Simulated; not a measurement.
CsCl-type TlCl was calculated with r²SCAN+SOC (PAW).

Numerical settings: plane-wave cutoff 560 eV, 10×10×10 k mesh, Fermi–Dirac smearing 0.01 eV, PAW data made under PBE.

Cell (relaxed at this level):

```
TlCl
1.0
    3.83060     0.00000     0.00000
    0.00000     3.83060     0.00000
    0.00000     0.00000     3.83060
Tl Cl
1 1
Direct
  0.00000   0.00000   0.00000
  0.50000   0.50000   0.50000
```

Question: Estimate the pressure derivative B′ of the bulk modulus, bulk modulus B0, direct gap at Γ, band gap and smallest direct gap on the k points sampled that the calculation returns.

Answer: 
pressure derivative B′ of the bulk modulus: 5.1
bulk modulus B0: 28.5 GPa
direct gap at Γ: 8.31 eV
band gap: 1.93 eV (indirect)
smallest direct gap on the k points sampled: 2.30 eV

It cost roughly 9 core-minutes of CPU time.
